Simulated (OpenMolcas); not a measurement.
# C3H6F2 (1,3-difluoropropane): levels of theory compared

Wanted: a comparison of 5 runs (CASSCF(10,10)/ANO-XS-VDZ, CASSCF(2,2)/ANO-XS-VDZ, CASSCF(4,4)/ANO-XS-VDZ, CASSCF(6,6)/ANO-XS-VDZ, CASSCF(8,8)/ANO-XS-VDZ) of C3H6F2 (1,3-difluoropropane). 

The calculation is run with OpenMolcas 26.06.

### 1 The structure to begin with

C3H6F2 has 11 atoms, charge 0, and is taken as a singlet. As SMILES, `FCCCF`. The coordinates come from a PBE0-D4/def2-TZVP relaxation. This is one conformer, not always the lowest.

Bond lengths: F1–C2 1.383 Å, C2–C3 1.509 Å, C3–C4 1.507 Å, C4–F5 1.386 Å, C2–H6 1.096 Å, C2–H7 1.093 Å, C3–H8 1.093 Å, C3–H9 1.095 Å, C4–H10 1.095 Å, C4–H11 1.093 Å. Some angles: F1–C2–C3 109.8°, C2–C3–C4 112.4°, C3–C4–F5 110.3°, F1–C2–H6 107.7°, F1–C2–H7 107.9°, C3–C2–H6 111.1°, C3–C2–H7 111.3°, C2–C3–H8 109.6°, C2–C3–H9 109.3°, C4–C3–H8 109.6°.

### 2 A single-point energy at CASSCF(10,10)/ANO-XS-VDZ (DKH2) (run 1)

step2.inp reads:

```
* C3H6F2 CASSCF
&GATEWAY
COORD
11
bohr
F     -3.71217800     2.70741062    -0.20238967
C     -1.35172110     1.89104893     0.56805167
C     -0.70864730    -0.56465017    -0.73283579
C      1.82831003    -1.58396844     0.06557350
F      3.73334293     0.07596699    -0.62587729
H     -1.40690110     1.65407728     2.62407370
H      0.01511781     3.36711401     0.10223418
H     -0.73359168    -0.29158474    -2.78092096
H     -2.15069730    -1.97703147    -0.27797871
H      1.93923695    -1.82944386     2.11800504
H      2.21740463    -3.39772757    -0.84262888
BASIS = ANO-XS-VDZ
GROUP = NoSym
&SEWARD
RELATIVISTIC = R02E00
&RASSCF
FILEORB = $CurrDir/step1.ScfOrb
SPIN = 1
NACTEL = 10 0 0
INACTIVE = 16
RAS2 = 10
ORBLISTING = Nothing
```

Command:

```sh
$ export MOLCAS_MEM=1860
$ pymolcas step2.inp > step2.log
```

Output:

```text
--- Start Module: gateway ---
[...]
--- Stop Module: gateway /rc=_RC_ALL_IS_WELL_ ---
--- Start Module: seward ---
[...]
      Basis functions           57
--- Stop Module: seward /rc=_RC_ALL_IS_WELL_ ---
[...]
--- Start Module: rasscf ---
[...]
      Number of active orbitals                 10
[...]
      Spin quantum number                      0.0
[...]
      Active orbitals                           10
[...]
      Number of CSFs                         19404
[...]
      Number of root(s) required                 1
[...]
      Convergence after 16 iterations
[...]
      printout of CI-coefficients larger than  0.05 for root  1
      energy=    -316.171661
      conf/sym  1111111111     Coeff  Weight
             1  2222200000  -0.97525 0.95111
      Natural orbitals and occupation numbers for root  1
      sym 1:   1.978859   1.983268   1.980937   1.975372   1.981787   0.018309   0.020241   0.022122   0.019928   0.019176
      ************************************************************************************************************************
      *                                                    Final results                                                     *
[...]
::    RASSCF root number  1 Total energy:   -316.17166104
[...]
      Total electronic charge=   42.000000
      Total            charge=   -0.000000
[...]
      Dipole Moment (debye):
      Origin of the operator (angstrom)=   -0.0165    0.3127   -0.1056
                   X=  3.3902E-01               Y= -2.2990E+00               Z=  1.1182E+00           Total=  2.5790E+00
      Quadrupole Moment (debye*angstrom):
[...]
--- Stop Module: rasscf /rc=_RC_ALL_IS_WELL_ ---
[...]
```

Wall time 6.6 s (1 thread of Arm Neoverse V1, shared host); peak memory 0.39 GiB.

### 3 A single-point energy at CASSCF(2,2)/ANO-XS-VDZ (DKH2) (run 2)

step2.inp: that of step 2 with these lines changed.

```diff
@@ -1,4 +1,4 @@
-* C3H6F2 CASSCF
-&GATEWAY
-COORD
+>>> EXPORT MOLCAS_PRINT=2
+&gateway
+coord
 11
@@ -16,12 +16,12 @@
 H      2.21740463    -3.39772757    -0.84262888
-BASIS = ANO-XS-VDZ
-GROUP = NoSym
-&SEWARD
-RELATIVISTIC = R02E00
-&RASSCF
-FILEORB = $CurrDir/step1.ScfOrb
-SPIN = 1
-NACTEL = 10 0 0
-INACTIVE = 16
-RAS2 = 10
-ORBLISTING = Nothing
+basis=ANO-XS-VDZ
+group=NoSym
+&seward
+relativistic=R02E00
+&rasscf
+fileorb=$CurrDir/step1.ScfOrb
+spin=1
+nactel=2 0 0
+inactive=20
+ras2=2
+orblisting=Nothing
```

Command:

```sh
$ export MOLCAS_MEM=1860
$ pymolcas step2.inp > step2.log
```

Output:

```text
--- Start Module: gateway ---
[...]
--- Stop Module: gateway /rc=_RC_ALL_IS_WELL_ ---
--- Start Module: seward ---
[...]
      Basis functions           57
--- Stop Module: seward /rc=_RC_ALL_IS_WELL_ ---
[...]
--- Start Module: rasscf ---
[...]
      Number of active orbitals                  2
[...]
      Spin quantum number                      0.0
[...]
      Active orbitals                            2
[...]
      Number of CSFs                             3
[...]
      Number of root(s) required                 1
[...]
      Convergence after 13 iterations
[...]
      printout of CI-coefficients larger than  0.05 for root  1
      energy=    -316.098362
      conf/sym  11     Coeff  Weight
             1  20   0.99526 0.99054
             3  02  -0.09728 0.00946
      Natural orbitals and occupation numbers for root  1
      sym 1:   1.981071   0.018929
      ************************************************************************************************************************
      *                                                    Final results                                                     *
[...]
::    RASSCF root number  1 Total energy:   -316.09836172
[...]
      Total electronic charge=   42.000000
      Total            charge=   -0.000000
[...]
      Dipole Moment (debye):
      Origin of the operator (angstrom)=   -0.0165    0.3127   -0.1056
                   X=  3.3392E-01               Y= -2.3024E+00               Z=  1.0910E+00           Total=  2.5696E+00
      Quadrupole Moment (debye*angstrom):
[...]
--- Stop Module: rasscf /rc=_RC_ALL_IS_WELL_ ---
[...]
```

Run time: 3.3 s. Hardware: 1 thread of Arm Neoverse V1, shared host; peak memory 0.39 GiB.

Run 3 isn't shown in full; the table further down has it.

### 4 A single-point energy at CASSCF(6,6)/ANO-XS-VDZ (DKH2) (run 4)

step2.inp: that of step 3 with these lines changed.

```diff
@@ -1,4 +1,3 @@
->>> EXPORT MOLCAS_PRINT=2
-&gateway
-coord
+&GATEWAY
+COORD
 11
@@ -16,12 +15,12 @@
 H      2.21740463    -3.39772757    -0.84262888
-basis=ANO-XS-VDZ
-group=NoSym
-&seward
-relativistic=R02E00
-&rasscf
-fileorb=$CurrDir/step1.ScfOrb
-spin=1
-nactel=2 0 0
-inactive=20
-ras2=2
-orblisting=Nothing
+BASIS=ANO-XS-VDZ
+GROUP=NoSym
+&SEWARD
+RELATIVISTIC=R02E00
+&RASSCF
+FILEORB=$CurrDir/step1.ScfOrb
+SPIN=1
+NACTEL=6 0 0
+INACTIVE=18
+RAS2=6
+ORBLISTING=Nothing
```

Command:

```sh
$ export MOLCAS_MEM=1860
$ pymolcas step2.inp > step2.log
```

Output:

```text
--- Start Module: gateway ---
[...]
--- Stop Module: gateway /rc=_RC_ALL_IS_WELL_ ---
--- Start Module: seward ---
[...]
      Basis functions           57
--- Stop Module: seward /rc=_RC_ALL_IS_WELL_ ---
[...]
--- Start Module: rasscf ---
[...]
      Number of active orbitals                  6
[...]
      Spin quantum number                      0.0
[...]
      Active orbitals                            6
[...]
      Number of CSFs                           175
[...]
      Number of root(s) required                 1
[...]
      Convergence after 22 iterations
[...]
      printout of CI-coefficients larger than  0.05 for root  1
      energy=    -316.131814
      conf/sym  111111     Coeff  Weight
             1  222000  -0.98589 0.97198
            20  2udu0d   0.06854 0.00470
            39  ud20ud   0.06086 0.00370
            43  022020   0.05040 0.00254
      Natural orbitals and occupation numbers for root  1
      sym 1:   1.980641   1.979272   1.983516   0.017062   0.019158   0.020351
      ************************************************************************************************************************
      *                                                    Final results                                                     *
[...]
::    RASSCF root number  1 Total energy:   -316.13181408
[...]
      Total electronic charge=   42.000000
      Total            charge=   -0.000000
[...]
      Dipole Moment (debye):
      Origin of the operator (angstrom)=   -0.0165    0.3127   -0.1056
                   X=  3.3535E-01               Y= -2.2958E+00               Z=  1.1176E+00           Total=  2.5753E+00
      Quadrupole Moment (debye*angstrom):
[...]
--- Stop Module: rasscf /rc=_RC_ALL_IS_WELL_ ---
[...]
```

Wall time 4.2 s (1 thread of Arm Neoverse V1, shared host); peak memory 0.39 GiB.

### 5 The energy at CASSCF(8,8)/ANO-XS-VDZ (DKH2) (run 5)

step2.inp: that of step 4 with these lines changed.

```diff
@@ -1,3 +1,3 @@
-&GATEWAY
-COORD
+&gateway
+coord
 11
@@ -15,12 +15,12 @@
 H      2.21740463    -3.39772757    -0.84262888
-BASIS=ANO-XS-VDZ
-GROUP=NoSym
-&SEWARD
-RELATIVISTIC=R02E00
-&RASSCF
-FILEORB=$CurrDir/step1.ScfOrb
-SPIN=1
-NACTEL=6 0 0
-INACTIVE=18
-RAS2=6
-ORBLISTING=Nothing
+basis=ANO-XS-VDZ
+group=NoSym
+&seward
+relativistic=R02E00
+&rasscf
+fileorb=$CurrDir/step1.ScfOrb
+spin=1
+nactel=8 0 0
+inactive=17
+ras2=8
+orblisting=Nothing
```

Command:

```sh
$ export MOLCAS_MEM=1860
$ pymolcas step2.inp > step2.log
```

Output:

```text
--- Start Module: gateway ---
[...]
--- Stop Module: gateway /rc=_RC_ALL_IS_WELL_ ---
--- Start Module: seward ---
[...]
      Basis functions           57
--- Stop Module: seward /rc=_RC_ALL_IS_WELL_ ---
[...]
--- Start Module: rasscf ---
[...]
      Number of active orbitals                  8
[...]
      Spin quantum number                      0.0
[...]
      Active orbitals                            8
[...]
      Number of CSFs                          1764
[...]
      Number of root(s) required                 1
[...]
      Convergence after 15 iterations
[...]
      printout of CI-coefficients larger than  0.05 for root  1
      energy=    -316.152077
      conf/sym  11111111     Coeff  Weight
             1  22220000   0.98046 0.96131
            35  22ud0u0d   0.05734 0.00329
            67  22020002  -0.06174 0.00381
           113  02220020  -0.07300 0.00533
      Natural orbitals and occupation numbers for root  1
      sym 1:   1.980691   1.981583   1.976519   1.982665   0.018062   0.019985   0.019203   0.021292
      ************************************************************************************************************************
      *                                                    Final results                                                     *
[...]
::    RASSCF root number  1 Total energy:   -316.15207662
[...]
      Total electronic charge=   42.000000
      Total            charge=   -0.000000
[...]
      Dipole Moment (debye):
      Origin of the operator (angstrom)=   -0.0165    0.3127   -0.1056
                   X=  3.3974E-01               Y= -2.2984E+00               Z=  1.1243E+00           Total=  2.5811E+00
      Quadrupole Moment (debye*angstrom):
[...]
--- Stop Module: rasscf /rc=_RC_ALL_IS_WELL_ ---
[...]
```

It took 3.9 s on 1 thread of Arm Neoverse V1, shared host; peak memory 0.39 GiB.

### 6 All runs side by side

```csv
run,level,inactive,energy (Eh),dipole moment (D) of the reference,wall time
1,"CASSCF(10,10)/ANO-XS-VDZ (DKH2)",16,-316.171661,2.58,6.6 s
2,"CASSCF(2,2)/ANO-XS-VDZ (DKH2)",20,-316.098362,2.57,3.3 s
3,"CASSCF(4,4)/ANO-XS-VDZ (DKH2)",19,-316.115331,2.58,3.3 s
4,"CASSCF(6,6)/ANO-XS-VDZ (DKH2)",18,-316.131814,2.58,4.2 s
5,"CASSCF(8,8)/ANO-XS-VDZ (DKH2)",17,-316.152077,2.58,3.9 s
```

### 7 Outcome

```
                                                     quantity          value
                  run 5, CASSCF(8,8)/ANO-XS-VDZ: total energy  -316.15208 Eh
run 5, CASSCF(8,8)/ANO-XS-VDZ: dipole moment (CASSCF density)         2.58 D
```

What this shows: The dipole moment runs from 2.57 D (CASSCF(2,2)/ANO-XS-VDZ) to 2.58 D (CASSCF(8,8)/ANO-XS-VDZ). All runs together took 21 s, the longest 6.6 s.
